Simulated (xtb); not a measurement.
C$_{3}$H$_{8}$, triplet, at the geometry of the source list (a higher spin typed on purpose: for a closed-shell molecule this is an excited state); GFN1-xTB run with xtb.

The xtb input:
```
$ xtb mol.xyz --gfn 1 --uhf 2 --etemp 1000 --json

# file mol.xyz
11

C      1.12840000     0.51630000    -0.31860000
C      0.13190000    -0.60600000    -0.05960000
C     -1.22700000    -0.06370000     0.36310000
H      2.09270000     0.11340000    -0.61920000
H      0.76850000     1.17070000    -1.10960000
H      1.27120000     1.11390000     0.57910000
H      0.52000000    -1.26200000     0.72310000
H      0.01720000    -1.20520000    -0.96590000
H     -1.92660000    -0.87630000     0.54410000
H     -1.13690000     0.52100000     1.27610000
H     -1.63960000     0.57770000    -0.41260000
```

The log (banner, timings and long lists left out):

```
   ID    Z sym.   atoms
    1    6 C      1-3
    2    1 H      4-11

           -------------------------------------------------
          |                Calculation Setup                |
           -------------------------------------------------

           -------------------------------------------------
          |                 G F N 1 - x T B                 |
           -------------------------------------------------

          ...................................................
          :                      SETUP                      :
          :.................................................:
          :  # basis functions                  28          :
          :  # atomic orbitals                  28          :
          :  # shells                           22          :
          :  # electrons                        20          :
          :  # halogen bonds                     0          :
          :  max. iterations                   250          :
          :  Hamiltonian                  GFN1-xTB          :
          :  restarted?                      false          :
          :  GBSA solvation                  false          :
          :  PC potential                    false          :
          :  electronic temp.         1000.0000000     K    :
          :  accuracy                    1.0000000          :
          :  -> integral cutoff          0.2500000E+02      :
          :  -> integral neglect         0.1000000E-07      :
          :  -> SCF convergence          0.1000000E-05 Eh   :
          :  -> wf. convergence          0.2000000E-04 e    :
          :  Broyden damping             0.4000000          :
          :  net charge                          0          :
          :  unpaired electrons                  2          :
          ...................................................

 iter      E             dE          RMSdq      gap      omega  full diag
   1    -10.4196862 -0.104197E+02  0.688E+00    0.08       0.0  T
   2    -10.4062207  0.134654E-01  0.458E+00    0.38       1.0  T
   3    -10.3447647  0.614560E-01  0.303E+00    0.04       1.0  T
   4    -10.4516255 -0.106861E+00  0.125E+00    0.04       1.0  T
   5    -10.4749972 -0.233717E-01  0.662E-01    0.01       1.0  T
   6    -10.4686782  0.631898E-02  0.449E-01    0.11       1.0  T
   7    -10.4529161  0.157621E-01  0.676E-01    0.17       1.0  T
   8    -10.4789852 -0.260691E-01  0.704E-02    0.02       1.0  T
   9    -10.4790201 -0.349412E-04  0.198E-02    0.02       1.5  T
  10    -10.4789906  0.295765E-04  0.418E-02    0.01       1.0  T
  11    -10.4789838  0.679462E-05  0.456E-02    0.02       1.0  T
  12    -10.4790324 -0.486198E-04  0.721E-03    0.02       4.2  T
  13    -10.4790330 -0.660859E-06  0.413E-03    0.02       7.3  T
  14    -10.4790334 -0.391676E-06  0.222E-04    0.01     136.1  T
  15    -10.4790334 -0.819719E-09  0.118E-04    0.01     255.3  T
  16    -10.4790334 -0.101085E-09  0.105E-04    0.01     285.9  T

   *** convergence criteria satisfied after 16 iterations ***

 transition dipole moment (au) for excitation:          10          11
     X       Y       Z
  -0.0523   0.0057  -0.1755  total (au/Debye):    0.183   0.466
 dE (eV)             :    9.725
 oscillator strength :  0.11308E-01

         :::::::::::::::::::::::::::::::::::::::::::::::::::::
         ::                     SUMMARY                     ::
         :::::::::::::::::::::::::::::::::::::::::::::::::::::
         :: total energy             -10.321786495041 Eh    ::
         :: gradient norm              0.040325805760 Eh/a0 ::
         :: HOMO-LUMO gap              0.014706179248 eV    ::
         ::.................................................::
         :: SCC energy               -10.479033439130 Eh    ::
         :: -> electrostatic           0.001816491973 Eh    ::
         :: repulsion energy           0.159801358890 Eh    ::
         :: dispersion energy         -0.002554414801 Eh    ::
         :: halogen bond corr.         0.000000000000 Eh    ::
         :: add. restraining           0.000000000000 Eh    ::
         :: total charge               0.000000000163 e     ::
         :::::::::::::::::::::::::::::::::::::::::::::::::::::

           -------------------------------------------------
          |                Property Printout                |
           -------------------------------------------------

    * Orbital Energies and Occupations

         #    Occupation            Energy/Eh            Energy/eV
      -------------------------------------------------------------
         1        2.0000           -0.6687769             -18.1983
         2        2.0000           -0.6364766             -17.3194
         3        2.0000           -0.6135689             -16.6961
         4        2.0000           -0.5720582             -15.5665
         5        2.0000           -0.5518763             -15.0173
         6        2.0000           -0.5292402             -14.4014
         7        1.9999           -0.5133102             -13.9679
         8        1.8126           -0.4899327             -13.3317
         9        1.8100           -0.4898798             -13.3303
        10        1.3775           -0.4837039             -13.1623
        11        0.4553           -0.1263253              -3.4375 (HOMO)
        12        0.4134           -0.1257849              -3.4228 (LUMO)
        13        0.1312           -0.1209067              -3.2900
        14        0.0000           -0.0943942              -2.5686
        15                         -0.0605927              -1.6488
        16                         -0.0519293              -1.4131
        17                         -0.0455024              -1.2382
        18                         -0.0421709              -1.1475
        19                          0.0933513               2.5402
        20                          0.0979174               2.6645
        21                          0.1903670               5.1801
        22                          0.2612005               7.1076
       ...                                ...                  ...
        28                          0.4781132              13.0101
      -------------------------------------------------------------
                  HL-Gap            0.0005404 Eh            0.0147 eV
             Fermi-level           -0.3060901 Eh           -8.3291 eV

  Mulliken/CM5 charges         n(s)   n(p)   n(d)
     1C    -0.00569 -0.15842   1.055  2.951  0.000
     2C     0.03715 -0.07810   1.070  2.893  0.000
     3C    -0.00568 -0.15841   1.055  2.951  0.000
     4H    -0.02185  0.02972   1.022  0.000  0.000
     5H    -0.00878  0.04339   1.009  0.000  0.000
     6H    -0.00876  0.04341   1.009  0.000  0.000
     7H     0.02647  0.08091   0.974  0.000  0.000
     8H     0.02652  0.08096   0.973  0.000  0.000
     9H    -0.02184  0.02974   1.022  0.000  0.000
    10H    -0.00876  0.04340   1.009  0.000  0.000
    11H    -0.00878  0.04339   1.009  0.000  0.000

Wiberg/Mayer (AO) data.
largest (>0.10) Wiberg bond orders for each atom

 ---------------------------------------------------------------------------
     #   Z sym  total        # sym  WBO       # sym  WBO       # sym  WBO
 ---------------------------------------------------------------------------
     1   6 C    3.736 --     2 C    0.998     4 H    0.905     5 H    0.878
                             6 H    0.878
     2   6 C    3.726 --     3 C    0.998     1 C    0.998     7 H    0.834
                             8 H    0.833
     3   6 C    3.736 --     2 C    0.998     9 H    0.905    11 H    0.878
                            10 H    0.877
     4   1 H    0.990 --     1 C    0.905
     5   1 H    0.999 --     1 C    0.878
     6   1 H    0.999 --     1 C    0.878
     7   1 H    0.942 --     2 C    0.834
     8   1 H    0.942 --     2 C    0.833
     9   1 H    0.990 --     3 C    0.905
    10   1 H    0.999 --     3 C    0.877
    11   1 H    0.999 --     3 C    0.878
 ---------------------------------------------------------------------------

Topologies differ in total number of bonds
Writing topology from bond orders to xtbtopo.mol

 dipole moment from electron density (au)
     X       Y       Z
   0.0623  -0.2861  -0.0281  total (Debye):    0.748

           -------------------------------------------------
          | TOTAL ENERGY              -10.321786495041 Eh   |
          | GRADIENT NORM               0.040325805760 Eh/α |
          | HOMO-LUMO GAP               0.014706179248 eV   |
           -------------------------------------------------

normal termination of xtb
```
